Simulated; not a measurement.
# CHN: interaction energy of a dimer with the counterpoise correction

Aim: the interaction energy of a dimer with the counterpoise correction, for CHN, run from a script. SMILES: [C-]#[NH+].

Program: the Python package of the program. Level of theory: Hartree-Fock/def2-SVPD. These are calculated values, not measurements.

## Step 1: Starting point

Bond lengths: C1–N2 1.170 Å, N2–H3 1.019 Å. Angles: C1–N2–H3 180.0°.

The script holds or builds the structure itself.

## Step 2: The script

run_dimer.py

```python
"""Interaction energy of two CHN molecules, with the counterpoise correction."""

import dft as az

FIRST = [
    ("C", (1.1035, 0.1894, 0.0)),
    ("N", (-0.0497, -0.0085, 0.0)),
    ("H", (-1.0538, -0.1809, 0.0)),
]
SECOND = [
    ("C", (-4.4561, -1.487, -1.5043)),
    ("N", (-3.7779, -1.08, -0.642)),
    ("H", (-3.1875, -0.7255, 0.1088)),
]

def energy(atoms, ghosts=()):
    molecule = az.Crystal.molecule()
    for symbol, xyz in atoms:
        molecule = molecule.atom(symbol, xyz)
    calc = (
        molecule.calculation()
        .basis(gaussian="def2-SVPD")
        .functional("hf")
    )
    deck = calc.input()
    if ghosts:
        deck = deck.set(az.key.basis.gaussian.ghost_atoms, [{"symbol": s, "position_ang": list(xyz)} for s, xyz in ghosts])
    return az.Session.from_dict(deck).plan().execute().report["free_energy_ev"]


def main() -> None:
    # ghost atoms carry the functions of the partner
    both = energy(FIRST + SECOND)
    alone = energy(FIRST) + energy(SECOND)
    ghosted = energy(FIRST, SECOND) + energy(SECOND, FIRST)
    print(f"dimer {both:.6f} eV")
    print(f"interaction, uncorrected   {(both - alone):8.3f} eV")
    print(f"interaction, counterpoise  {(both - ghosted):8.3f} eV")
    print(f"basis-set superposition    {(alone - ghosted):8.3f} eV")


if __name__ == "__main__":
    main()
```

## Step 3: What the engine is handed

The engine receives this input (first run):

```yaml
crystal:
  periodic: [false, false, false]
  atoms:
    - { symbol: C, position_ang: [1.1035, 0.1894, 0.0] }
    - { symbol: "N", position_ang: [-0.0497, -0.0085, 0.0] }
    - { symbol: H, position_ang: [-1.0538, -0.1809, 0.0] }
    - { symbol: C, position_ang: [-4.4561, -1.487, -1.5043] }
    - { symbol: "N", position_ang: [-3.7779, -1.08, -0.642] }
    - { symbol: H, position_ang: [-3.1875, -0.7255, 0.1088] }
basis:
  gaussian:
    orbitals: def2-SVPD
hamiltonian:
  xc: hf
```

## Step 4: The run

Command:

```
$ python run_dimer.py
```

The log of the run:

```text
dimer -5049.601919 eV
interaction, uncorrected      0.167 eV
interaction, counterpoise     0.188 eV
basis-set superposition       0.021 eV
```

Run time: 2.5 s. Hardware: 1 thread of Intel Xeon Platinum 8259CL at 2.50GHz (Skylake/Cascade Lake), shared host; peak memory 0.19 GiB.

## Step 5: What changed from run to run

The engine's inputs for some of the other runs:

Run 2, against run 1:

```diff
@@ -7,3 +6,0 @@
-    - { symbol: C, position_ang: [-4.4561, -1.487, -1.5043] }
-    - { symbol: "N", position_ang: [-3.7779, -1.08, -0.642] }
-    - { symbol: H, position_ang: [-3.1875, -0.7255, 0.1088] }
```

Run 3, against run 1:

```diff
@@ -4,3 +3,0 @@
-    - { symbol: C, position_ang: [1.1035, 0.1894, 0.0] }
-    - { symbol: "N", position_ang: [-0.0497, -0.0085, 0.0] }
-    - { symbol: H, position_ang: [-1.0538, -0.1809, 0.0] }
```

Run 4, against run 1:

```diff
@@ -7,3 +6,0 @@
-    - { symbol: C, position_ang: [-4.4561, -1.487, -1.5043] }
-    - { symbol: "N", position_ang: [-3.7779, -1.08, -0.642] }
-    - { symbol: H, position_ang: [-3.1875, -0.7255, 0.1088] }
@@ -12,0 +10,4 @@
+    ghost_atoms:
+      - { symbol: C, position_ang: [-4.4561, -1.487, -1.5043] }
+      - { symbol: "N", position_ang: [-3.7779, -1.08, -0.642] }
+      - { symbol: H, position_ang: [-3.1875, -0.7255, 0.1088] }
```

## Step 6: Run by run

From the records of these 5 runs:

| run | system | ghost atoms | energy (eV) | SCF cycles | CPU time (s) |
| --- | --- | --- | --- | --- | --- |
| 1 | C2H2N2 | not set | -5049.6019 | 12 | 0.49 |
| 2 | CHN | not set | -2524.8845 | 12 | 0.14 |
| 3 | CHN | not set | -2524.8844 | 12 | 0.11 |
| 4 | CHN | a list of 3 | -2524.8987 | 11 | 0.43 |
| 5 | CHN | a list of 3 | -2524.8910 | 11 | 0.58 |

Totals carry meaning only in balanced differences at one level of theory.

## Step 7: Outcome

| quantity | value |
| --- | --- |
| interaction energy, uncorrected | 0.167 eV |
| interaction energy, counterpoise | 0.188 eV |
| runs compared | 5 |

What this shows: The pair is unbound at this geometry and level. Uncorrected it is 0.167 eV, with the counterpoise correction 0.188 eV; the difference, 0.02 eV, is the superposition error. The pose is repulsive. Reading the output:
- The dimer is a generated trial pose of unrelaxed monomers, not a minimum, so the figure is no binding energy, and the basis set is small.
- This level lacks the dispersion part of the attraction (electrostatics and induction are there), which can decide the sign where the interaction is weak.
